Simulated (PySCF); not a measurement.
# C3H4FS− (SMILES C=C(F)C[S-]) at HF/6-311+G(d,p)

What is the vertical ionisation energy of C3H4FS− at HF/6-311+G**? 

The calculation is run with PySCF 2.14.0.

### 1 The structure to begin with

C3H4FS−: 9 atoms, total charge -1, spin state singlet. As SMILES, `C=C(F)C[S-]`. The coordinates come from a GFN2-xTB relaxation. This is one conformer, not always the lowest.

Bond lengths: C1–C2 1.329 Å, C2–F3 1.371 Å, C2–C4 1.475 Å, C4–S5 1.826 Å, C1–H6 1.076 Å, C1–H7 1.073 Å, C4–H8 1.096 Å, C4–H9 1.095 Å. Some angles: C1–C2–F3 117.3°, C1–C2–C4 128.2°, F3–C2–C4 114.5°, C2–C4–S5 107.2°, C2–C1–H6 121.6°, C2–C1–H7 120.1°, C2–C4–H8 110.8°, C2–C4–H9 110.9°, S5–C4–H8 108.9°, S5–C4–H9 109.3°.

### 2 The energy at HF/6-311+G(d,p)

The input, input.py:

```python
from pyscf import gto, scf

mol = gto.M(
    atom='''
C   -0.453640   0.876150   1.016400
C    0.392500   0.151550   0.292280
F    1.731720   0.370290   0.485440
C    0.080600  -0.860230  -0.735060
S   -0.235990   0.035190  -2.294430
H   -0.109650   1.652990   1.677140
H   -1.512120   0.747300   0.896780
H   -0.816270  -1.427690  -0.462260
H    0.922860  -1.545540  -0.876290
''',
    spin=0,
    verbose=3,
    basis='6-311+g**',
    charge=-1,
    max_memory=1860,
)

myscf = scf.RHF(mol)
myscf.conv_tol = 1e-10
myscf.kernel()
if not myscf.converged:
    myscf = myscf.newton().run(myscf.mo_coeff, myscf.mo_occ)

e_final = myscf.e_tot
print('E = %.10f Eh' % e_final)
```

The run is started by

```console
$ OMP_NUM_THREADS=1 python input.py
```

The program printed:

```text
converged SCF energy = -612.950371853805
E = -612.9503718538 Eh
```

Wall time 5.4 s (1 thread of Arm Neoverse V2, shared host); peak memory 0.49 GiB.

### 3 Doublet neutral C3H4FS, same level

The input, job.py:

```python
from pyscf import gto, scf

molecule = gto.M(
    atom='''
C     -0.453640     0.876150     1.016400
C      0.392500     0.151550     0.292280
F      1.731720     0.370290     0.485440
C      0.080600    -0.860230    -0.735060
S     -0.235990     0.035190    -2.294430
H     -0.109650     1.652990     1.677140
H     -1.512120     0.747300     0.896780
H     -0.816270    -1.427690    -0.462260
H      0.922860    -1.545540    -0.876290
''',
    verbose=4,
    spin=1,
    charge=0,
    max_memory=1860,
    basis='6-311+g**',
)

calc0 = scf.UHF(molecule)
calc0.conv_tol = 1e-10
calc0.kernel()
if not calc0.converged:
    calc0 = calc0.newton().run(calc0.mo_coeff, calc0.mo_occ)

etot = calc0.e_tot
print('E(%s) = %.9f' % ('HF', etot))
```

The run is started by

```console
$ OMP_NUM_THREADS=1 python job.py
```

The program printed:

```text
PySCF version 2.14.0

[... 169 lines left out ...]
converged SCF energy = -612.910873657494  <S^2> = 0.80219598  2S+1 = 2.0515321
E(HF) = -612.910873657
```

Wall time 17 s (1 thread of Arm Neoverse V2, shared host); peak memory 0.49 GiB.

### 4 Summary of results

Level: HF/6-311+G**.

| quantity | value |
| --- | --- |
| singlet C3H4FS−: total energy | -612.95037 Eh |
| singlet C3H4FS−: HOMO energy | -2.72 eV |
| singlet C3H4FS−: LUMO energy | 5.01 eV |
| singlet C3H4FS−: HOMO–LUMO gap (to an unbound level, set by the basis) | 7.73 eV |
| doublet neutral C3H4FS: total energy | -612.91087 Eh |
| doublet neutral C3H4FS: dipole moment | 2.11 D |
| doublet neutral C3H4FS: HOMO energy (highest over α and β) | -9.78 eV |
| doublet neutral C3H4FS: LUMO energy (lowest over α and β) | 0.20 eV |
| doublet neutral C3H4FS: ⟨S²⟩ | 0.802 |
| vertical detachment energy (to the doublet neutral) | 1.075 eV |

In words: The vertical ionisation energy comes to 1.07 eV (104 kJ/mol). −ε(HOMO) before ionisation, 2.72 eV, is 1.64 eV above this ionisation energy. Mulliken charges (singlet C3H4FS−) run from -0.88 on S5 to +0.40 on C2; in a basis this large or diffuse they mean little.
